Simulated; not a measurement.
## How the band gap of spinel ZnGa2O4 moves with the method

No measured gap is used here.

| level (code) | value (eV) | cell (Å³/atom) |
|---|---|---|
| LDA+SOC | 2.53 (indirect) | 10.34 |
| PBE-D3(BJ) | 2.47 | 10.57 |
| r²SCAN+SOC | 3.21 (indirect) | 10.34 |
| B3LYP (VWN-RPA form) | 4.70 (indirect) | 10.34 |

Computed values are for a static lattice. Spin–orbit coupling is included only where a level's name says +SOC; with heavier elements it mostly lowers gaps and can invert bands.  PBE-D3(BJ): the gap is read on the k mesh or supercell of the run alone and can be too large. Values are at the measured cell (atoms relaxed with PBEsol); PBE-D3(BJ) at the level's own relaxed cell. Cutoffs and k meshes differ between the levels. The program's density-functional and Hartree–Fock values are scalar-relativistic unless marked +SOC, with PAW data made under PBE.

The program is a code for electronic structure.
